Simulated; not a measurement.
Species: 2,6-lutidine, C7H9N (charge 0, singlet). SMILES: Cc1nc(C)ccc1
Coordinates optimised at B3LYP-D3(BJ)/def2-TZVP:
```
N
C 1 1.3358
C 1 1.3358 2 119.52
C 2 1.3944 1 121.92 3 0.00
H 4 1.0818 2 120.24 1 180.00
C 4 1.3863 5 120.97 2 -180.00
H 6 1.0829 4 120.47 5 0.00
C 6 1.3863 7 120.47 4 -180.00
H 8 1.0818 6 120.97 7 0.00
C 2 1.5018 1 116.43 3 180.00
H 10 1.0896 2 111.73 1 180.00
H 10 1.0915 11 108.81 2 121.84
H 10 1.0915 11 108.81 12 116.32
C 3 1.5018 1 116.43 2 180.00
H 14 1.0896 3 111.73 1 -180.00
H 14 1.0915 15 108.81 3 -121.84
H 14 1.0915 15 108.81 16 -116.32
```
Charge 0, spin multiplicity 1.
Unstable Hartree-Fock reference: Cc1cccc(C)n1.

Wanted: enthalpy of formation at 298 K (from the atomisation energy, B3LYP-D3(BJ)/def2-TZVP harmonic zero-point and thermal terms from the program, and the atoms' enthalpies of formation in the G2/97 table; no spin-orbit terms, and no core term in the frozen-core levels), in kcal/mol. Cores are frozen in the correlated levels unless marked. Open shells are spin-unrestricted. Spin-orbit coupling is left out. No relativistic terms. The coupled-cluster limit lacks core correlation, which all-electron functionals hold. CBS(X,Y): correlation extrapolated as X^-3; Hartree-Fock from the larger set. The bracket is a focal-point correction in the basis named.

```
level                                                                 program  enthalpy of formation at 298 K (kcal/mol)  minus last row
-------------------------------------------------------------  --------------  -----------------------------------------  --------------
HF/cc-pVDZ                                                            unnamed                                      525.5           506.4
HF/aug-cc-pVTZ                                                        unnamed                                      504.5           485.4
revPBE-D4/def2-TZVPD                                          unnamed + dftd4                                       -3.9           -23.0
PBE0/STO-3G                                                           unnamed                                     -275.1          -294.2
HSE06-D3(BJ)/def2-TZVPD                                       unnamed + dftd3                                      -13.3           -32.4
CAM-B3LYP-D4/def2-TZVPD                                       unnamed + dftd4                                        4.6           -14.5
LC-wPBE-D3(BJ)/def2-TZVPD                                     unnamed + dftd3                                        1.9           -17.2
wB97X-V/def2-TZVPD                                                    unnamed                                       12.6            -6.5
PBE-QIDH/def2-TZVPD                                                   unnamed                                       13.8            -5.3
MP2/6-31G                                                             unnamed                                      242.8           223.7
MP2/6-31G*                                                            unnamed                                      120.5           101.4
MP2/aug-cc-pVDZ                                                       unnamed                                       93.8            74.7
RI-MP2/aug-cc-pVQZ                                                    unnamed                                       -9.5           -28.6
RI-MP2/cc-pVQZ                                                        unnamed                                       -5.7           -24.8
SCS-MP2/cc-pVDZ                                                       unnamed                                      134.3           115.2
CCSD/STO-3G                                                           unnamed                                       28.4             9.3
CCSD/6-31G                                                            unnamed                                      271.1           252.0
CCSD(T)/cc-pVTZ                                                       unnamed                                       64.6            45.5
RI-MP2/CBS(cc-pVTZ,cc-pVQZ)+[CCSD(T)-MP2]/cc-pVDZ                     unnamed                                       18.0            -1.1
RI-MP2/CBS(cc-pVTZ,cc-pVQZ)+[CCSD(T)-MP2]/cc-pVTZ                     unnamed                                       18.9            -0.2
RI-MP2/CBS(aug-cc-pVTZ,aug-cc-pVQZ)+[CCSD(T)-MP2]/aug-cc-pVTZ         unnamed                                       19.1             0.0
```
